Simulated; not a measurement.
Species: C₄H₇NSi (charge 0, singlet). SMILES: [SiH3]c1ccc[nH]1
Coordinates optimised at B3LYP-D3(BJ)/def2-TZVP:
```
C
N 1 1.3820
H 2 1.0043 1 124.92
C 2 1.3656 3 124.39 1 180.00
C 4 1.3756 2 107.79 3 -180.00
H 4 1.0767 2 121.35 3 0.00
H 5 1.0771 4 125.85 6 0.00
C 1 1.3860 2 105.93 3 180.00
H 8 1.0777 1 124.97 2 -180.00
Si 1 1.8485 2 125.30 3 0.00
H 10 1.4787 1 107.74 2 180.00
H 10 1.4851 11 109.47 1 121.58
H 10 1.4851 11 109.47 12 116.84
```


Wanted: enthalpy of formation at 298 K (from the atomisation energy, B3LYP-D3(BJ)/def2-TZVP harmonic zero-point and thermal terms from the program, and the atoms' enthalpies of formation in the G2/97 table, which holds older values for B and Si; no spin-orbit terms, and no core term in the frozen-core levels), in kcal/mol. Valence correlation only, unless marked. UHF or UKS for open shells. No spin-orbit coupling. No relativistic terms. The coupled-cluster limit lacks core correlation, which all-electron functionals hold. Basis-set limits of correlation are two-point, X^-3; Hartree-Fock from the larger set. [CCSD(T)-MP2]/basis is that difference in the basis named.

```
level                                                                 program  enthalpy of formation at 298 K (kcal/mol)
-------------------------------------------------------------  --------------  -----------------------------------------
HF/aug-cc-pV(T+d)Z                                                    unnamed                                      388.1
BLYP/def2-TZVPD                                                       unnamed                                       45.6
r2SCAN/def2-TZVPD                                                     unnamed                                       29.1
PBE0-D4/def2-TZVPD                                            unnamed + dftd4                                       17.8
HSE06-D4/def2-TZVPD                                           unnamed + dftd4                                       16.8
CAM-B3LYP-D3(BJ)/def2-TZVPD                                   unnamed + dftd3                                       25.5
LC-wPBE-D3(BJ)/def2-TZVPD                                     unnamed + dftd3                                       23.9
wB97X/def2-TZVPD                                                      unnamed                                       31.4
B2GP-PLYP-D4/def2-TZVPD                                       unnamed + dftd4                                       45.1
RI-MP2/cc-pV(Q+d)Z                                                    unnamed                                       20.2
SCS-MP2/6-31G                                                         unnamed                                      235.7
CCSD/STO-3G                                                           unnamed                                       17.3
CCSD/6-31G*                                                           unnamed                                      168.6
CCSD/cc-pV(D+d)Z                                                      unnamed                                      154.4
CCSD(T)/aug-cc-pV(D+d)Z                                               unnamed                                      127.4
CCSD(T)/cc-pV(D+d)Z                                                   unnamed                                      136.8
CCSD(T)/aug-cc-pV(T+d)Z                                               unnamed                                       63.4
CCSD(T)/cc-pV(T+d)Z                                                   unnamed                                       70.5
CCSD(T)/cc-pVTZ                                                       unnamed                                       72.3
RI-MP2/CBS(cc-pV(T+d)Z,cc-pV(Q+d)Z)+[CCSD(T)-MP2]/cc-pV(Q+d)Z         unnamed                                       34.6
CCSD(T)/CBS(cc-pV(T+d)Z,cc-pV(Q+d)Z)                                  unnamed                                       34.7
```
